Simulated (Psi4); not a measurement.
# BHLYP/cc-pVDZ run of CH6N2 (SMILES CNN)

Aim: the vertical singlet–triplet gap of CH6N2 at BHLYP/cc-pVDZ, from 2 runs. 

The results are computed with Psi4 1.11.

### Step 1. Starting point

CH6N2 has 9 atoms, charge 0, and is taken as a singlet. As SMILES, `CNN`. The coordinates come from a PBE0-D4/def2-TZVP relaxation. This is one conformer, not always the lowest.

Bond lengths: C1–N2 1.445 Å, N2–N3 1.412 Å, C1–H4 1.102 Å, C1–H5 1.093 Å, C1–H6 1.091 Å, N2–H7 1.015 Å, N3–H8 1.017 Å, N3–H9 1.011 Å. Some angles: C1–N2–N3 110.6°, C1–N2–H7 109.7°, N3–N2–H7 111.5°, N2–C1–H4 114.0°, N2–C1–H5 108.8°, N2–C1–H6 109.0°, N2–N3–H8 112.5°, N2–N3–H9 108.7°, H4–C1–H5 108.3°, H4–C1–H6 107.9°.

### Step 2. Energy and forces at BHLYP/cc-pVDZ

The input, job.json:

```json
{
  "schema_name": "qcschema_input",
  "schema_version": 1,
  "molecule": {
    "schema_name": "qcschema_molecule",
    "schema_version": 2,
    "symbols": ["C", "N", "N", "H", "H", "H", "H", "H", "H"],
    "geometry": [-1.19487383, 1.46038035, -0.78782682, 1.16596102, 0.32956824, -0.01322808, 0.73113504, -1.65936851, 1.71058009, -2.53109917, 0.12037555, -1.65728981, -0.7997321, 2.960067, -2.15145319, -2.11441456, 2.29223779, 0.85925847, 2.12877648, -0.2774118, -1.55770124, 0.31161584, -3.31665832, 0.8307236, 2.30263128, -1.9091903, 2.76693699],
    "molecular_charge": 0,
    "molecular_multiplicity": 1,
    "fix_symmetry": "c1"
  },
  "driver": "gradient",
  "model": {
    "method": "bhhlyp",
    "basis": "cc-pVDZ"
  },
  "keywords": {
    "puream": true,
    "e_convergence": 1e-09,
    "d_convergence": 1e-08,
    "scf_type": "pk",
    "dft_radial_points": 99,
    "dft_spherical_points": 590,
    "scf_properties": ["MULLIKEN_CHARGES", "DIPOLE", "WIBERG_LOWDIN_INDICES"]
  }
}
```

On the command line:

```
$ psi4 --qcschema job.json -n 1 --memory 1600MB
```

stdout:

```text
[...]
  Running in c1 symmetry.
[...]
  Nuclear repulsion =   84.563479771098315
[...]
  Multiplicity = 1
[...]
  Nalpha       = 13
  Nbeta        = 13
[...]
    Number of basis functions: 72
[...]
   @RKS iter   1:  -150.90868587013787   -3.34963e-01   8.10577e-03 ADIIS/DIIS
[...]
   @RKS iter  11:  -151.08176981232575   -2.50111e-12   3.20490e-09 DIIS
[...]
    Orbital Energies [Eh]
    ---------------------
    Doubly Occupied:
       1A    -14.807208     2A    -14.803770     3A    -10.599901
       4A     -1.080699     5A     -0.883904     6A     -0.731646
       7A     -0.582634     8A     -0.560401     9A     -0.502626
      10A     -0.456355    11A     -0.434544    12A     -0.311481
      13A     -0.284818
[...]
  @RKS Final Energy:  -151.08176981232575
   => Energetics <=
    Nuclear Repulsion Energy =             84.5634797710983150
    One-Electron Energy =                -371.1865159869231547
    Two-Electron Energy =                 146.6980968789437156
    DFT Exchange-Correlation Energy =     -11.1568304754445808
    Empirical Dispersion Energy =           0.0000000000000000
    VV10 Nonlocal Energy =                  0.0000000000000000
    Total Energy =                       -151.0817698123257458
[...]
 Multipole Moments:
 ------------------------------------------------------------------------------------
     Multipole            Electronic (a.u.)      Nuclear  (a.u.)        Total (a.u.)
 ------------------------------------------------------------------------------------
 L = 1.  Multiply by 2.5417464519 to convert [e a0] to [Debye]
 Dipole X            :          1.3289056           -1.0950102            0.2338954
 Dipole Y            :         -0.5154426            0.0165727           -0.4988699
 Dipole Z            :          0.8285660           -1.3188372           -0.4902713
 Magnitude           :                                                    0.7375257
[...]
  Mulliken Charges: (a.u.)
   Center  Symbol    Alpha    Beta     Spin     Total
       1     C     2.95886  2.95886  0.00000  0.08229
       2     N     3.61752  3.61752  0.00000 -0.23505
       3     N     3.57268  3.57268  0.00000 -0.14535
       4     H     0.50260  0.50260  0.00000 -0.00519
       5     H     0.49184  0.49184  0.00000  0.01631
       6     H     0.48234  0.48234  0.00000  0.03531
       7     H     0.46003  0.46003  0.00000  0.07995
       8     H     0.46104  0.46104  0.00000  0.07793
       9     H     0.45310  0.45310  0.00000  0.09380
   Total alpha = 13.00000, Total beta = 13.00000, Total charge =  0.00000
[...]
  -Total Gradient:
     Atom            X                  Y                   Z
    ------   -----------------  -----------------  -----------------
       1       -0.001810094006     0.001206465387    -0.000177076627
       2       -0.000838373456     0.001892447634    -0.001463968853
       3        0.001853170038    -0.002833158675     0.000204176577
       4        0.000567589784     0.000286359719     0.000310770593
       5        0.000040745301    -0.000625543196     0.000659845410
       6        0.000551948158    -0.000169142001    -0.000634959557
       7        0.001185290474     0.000055951727    -0.000533354656
       8       -0.001963570224    -0.000741864260    -0.000205454019
       9        0.000413566375     0.000928513155     0.001839665366
[...]
```

Run time: 15 s. Hardware: 1 thread of Intel Xeon 6975P-C (Granite Rapids), shared host; peak memory 0.81 GiB.

### Step 3. The triplet: the energy at UBHLYP/cc-pVDZ

The input, ch6n2.xyz:

```xyz
9
CH6N2
C     -0.632300     0.772800    -0.416900
N      0.617000     0.174400    -0.007000
N      0.386900    -0.878100     0.905200
H     -1.339400     0.063700    -0.877000
H     -0.423200     1.566400    -1.138500
H     -1.118900     1.213000     0.454700
H      1.126500    -0.146800    -0.824300
H      0.164900    -1.755100     0.439600
H      1.218500    -1.010300     1.464200
```

The input, ch6n2_ase.py:

```python
import numpy as np
from ase.calculators.psi4 import Psi4
from ase.io import read

a = read('ch6n2.xyz')
calc = Psi4(atoms=a, method='bhhlyp', basis='cc-pVDZ', memory='1600MB', num_threads=1, charge=0, multiplicity=3, label='psi4-calc', reference='uks')
calc.psi4.set_options({'puream': True, 'e_convergence': 1e-09, 'd_convergence': 1e-08, 'scf_type': 'pk', 'dft_radial_points': 99, 'dft_spherical_points': 590, 'maxiter': 200})
a.calc = calc

print(f'energy: {a.get_potential_energy():.6f} eV')
```

On the command line:

```
$ python ch6n2_ase.py
```

psi4-calc.dat:

```text
[...]
  Running in c1 symmetry.
[...]
  Nuclear repulsion =   84.563479744097521
[...]
  Multiplicity = 3
[...]
  Nalpha       = 14
  Nbeta        = 12
[...]
    Number of basis functions: 72
[...]
   @UKS iter   1:  -150.69251213810693   -1.18789e-01   7.06127e-03 ADIIS/DIIS
[...]
   @UKS iter  19:  -150.84535954980984   -1.87583e-12   4.56100e-09 DIIS
[...]
   @S^2 Observed:                2.006234832E+00
[...]
    Orbital Energies [Eh]
    ---------------------
    Alpha Occupied:
       1A    -14.960707     2A    -14.846803     3A    -10.648194
       4A     -1.183591     5A     -0.954739     6A     -0.802428
       7A     -0.673575     8A     -0.629872     9A     -0.589395
      10A     -0.519773    11A     -0.482844    12A     -0.438643
      13A     -0.356801    14A     -0.043034
    Alpha Virtual:
      15A      0.100464    16A      0.110383    17A      0.141291
      18A      0.159298    19A      0.170205    20A      0.203152
      21A      0.254198    22A      0.470794    23A      0.475300
      24A      0.517564    25A      0.585174    26A      0.628114
[...]
  @UKS Final Energy:  -150.84535954980984
   => Energetics <=
    Nuclear Repulsion Energy =             84.5634797440975206
    One-Electron Energy =                -369.3407104570580941
    Two-Electron Energy =                 145.0201974277756563
    DFT Exchange-Correlation Energy =     -11.0883262646249658
    Empirical Dispersion Energy =           0.0000000000000000
    VV10 Nonlocal Energy =                  0.0000000000000000
    Total Energy =                       -150.8453595498098423
[...]
 Multipole Moments:
 ------------------------------------------------------------------------------------
     Multipole            Electronic (a.u.)      Nuclear  (a.u.)        Total (a.u.)
 ------------------------------------------------------------------------------------
 L = 1.  Multiply by 2.5417464519 to convert [e a0] to [Debye]
 Dipole X            :          0.6109641           -1.0950102           -0.4840461
 Dipole Y            :          0.3951223            0.0165727            0.4116950
 Dipole Z            :          1.8441602           -1.3188372            0.5253229
 Magnitude           :                                                    0.8244741
[...]
```

Standard output:

```text
energy: -4104.711309 eV
```

It took 27 s on 1 thread of Intel Xeon 6975P-C (Granite Rapids), shared host; peak memory 0.82 GiB.

### Step 4. Summary of results

Level: BHLYP/cc-pVDZ.

```
                                        quantity          value
                           singlet: total energy  -151.08177 Eh
                          singlet: dipole moment         1.87 D
                            singlet: HOMO energy       -7.75 eV
                            singlet: LUMO energy        2.58 eV
                          singlet: HOMO–LUMO gap       10.33 eV
               singlet: largest force on an atom     0.174 eV/Å
                           triplet: total energy  -150.84536 Eh
                          triplet: dipole moment         2.10 D
     triplet: HOMO energy (highest over α and β)       -1.17 eV
                                   triplet: ⟨S²⟩          2.006
vertical energy of the triplet above the singlet       6.433 eV
```

What this shows: At this shape the triplet lies 6.43 eV (148 kcal/mol) above the singlet. Mulliken charges (singlet) run from -0.24 on N2 to +0.09 on H9.
